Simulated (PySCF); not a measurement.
Computed with PBE-D3(BJ)/def2-TZVP // B3LYP-D3(BJ)/def2-TZVP (PySCF). Isolated molecules, 0 K electronic values unless said otherwise. 

Reference species (SMILES): `C(F)(F)F` (neutral, multiplicity 1).

```json
{
 "dipole_moment": "1.47 D"
}
```

Changed species: `FC(F)(F)Cl` (whole molecule; the reference has whole molecule).

Problem. What does the change do to the dipole moment?

Solution. the dipole moment falls by 1.20 D, to 0.27 D.
